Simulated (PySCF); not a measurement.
Isomers of C5H8O. Method: TDDFT CAM-B3LYP/def2-SVPD, vertical, gas phase, core orbitals frozen in the response in PySCF. Geometries: GFN2-xTB; one conformer of each isolated species. Triplets are in the Tamm–Dancoff approximation.

Question: Rank by computed lowest singlet excitation energy, highest first.
A. `C/C=C/C(C)=O`
B. `C=C/C=C\CO`
C. `OCC1=CCC1`
D. `CO[C@@H]1[C@@H]2C[C@@H]21`
E. `O=C1[C@H](C)CC1`
F. `C/C=C1\C[C@H]1O`

Answer: D (7.31 eV), C (6.62 eV), F (5.96 eV), B (5.61 eV), E (4.23 eV), A (3.95 eV).

```json
{"SMILES": "CO[C@@H]1[C@@H]2C[C@@H]21", "S1 (eV)": "7.31", "LUMO (eV)": "1.50", "HOMO (eV)": "-8.75", "f (S1)": "0.015", "α (au)": "59.4", "first f ≥ 0.01 (nm)": "170", "S1 mainly": "H→L (86%)"}
{"SMILES": "OCC1=CCC1", "S1 (eV)": "6.62", "LUMO (eV)": "1.25", "HOMO (eV)": "-8.40", "f (S1)": "0.013", "α (au)": "62.0", "first f ≥ 0.01 (nm)": "187", "S1 mainly": "H→L (92%)"}
{"SMILES": "C/C=C1\\C[C@H]1O", "S1 (eV)": "5.96", "LUMO (eV)": "0.99", "HOMO (eV)": "-8.50", "f (S1)": "0.017", "α (au)": "65.5", "first f ≥ 0.01 (nm)": "208", "S1 mainly": "H→L (53%)"}
{"SMILES": "C=C/C=C\\CO", "S1 (eV)": "5.61", "LUMO (eV)": "0.04", "HOMO (eV)": "-7.97", "f (S1)": "0.639", "α (au)": "71.7", "first f ≥ 0.01 (nm)": "221", "S1 mainly": "H→L (97%)"}
{"SMILES": "C[C@@H]1CCC1=O", "S1 (eV)": "4.23", "LUMO (eV)": "0.41", "HOMO (eV)": "-8.55", "f (S1)": "0.000", "α (au)": "59.5", "first f ≥ 0.01 (nm)": "176", "S1 mainly": "H→L (91%)"}
{"SMILES": "C/C=C/C(C)=O", "S1 (eV)": "3.95", "LUMO (eV)": "-0.31", "HOMO (eV)": "-8.68", "f (S1)": "0.000", "α (au)": "66.1", "first f ≥ 0.01 (nm)": "211", "S1 mainly": "H→L (94%)"}
```

H and L stand for HOMO and LUMO.

- `CO[C@@H]1[C@@H]2C[C@@H]21`: Löwdin shares by element: HOMO carbon 44% or more, oxygen 34% (atoms not listed hold the other 21%); LUMO carbon 32% or more, hydrogen 16% or more (atoms not listed hold the other 52%).
- `OCC1=CCC1`: Löwdin shares by element: HOMO carbon 77% or more (atoms not listed hold the other 23%); LUMO carbon 29% or more, oxygen 20%, hydrogen 13% or more (atoms not listed hold the other 38%).
- `C/C=C1\C[C@H]1O`: Löwdin shares by element: HOMO carbon 52% or more, oxygen 24% (atoms not listed hold the other 24%); LUMO carbon 50% or more, oxygen 10% (atoms not listed hold the other 39%).
- `C=C/C=C\CO`: Löwdin shares by element: HOMO carbon 81% or more (atoms not listed hold the other 19%); LUMO carbon 77% or more (atoms not listed hold the other 23%).
- `C[C@@H]1CCC1=O`: Löwdin shares by element: HOMO oxygen 50%, carbon 41% or more; LUMO carbon 48% or more, oxygen 26% (atoms not listed hold the other 25%).
- `C/C=C/C(C)=O`: Löwdin shares by element: HOMO oxygen 63%, carbon 31% or more; LUMO carbon 62% or more, oxygen 18% (atoms not listed hold the other 20%).

Timing: 6 timed runs behind this (TDDFT CAM-B3LYP/def2-SVPD; inputs of 14 atoms) took 29 to 69 s of wall time each (median 36 s), on one thread of Arm Neoverse V1 (where recorded). Some hosts were shared, so the times are rough.
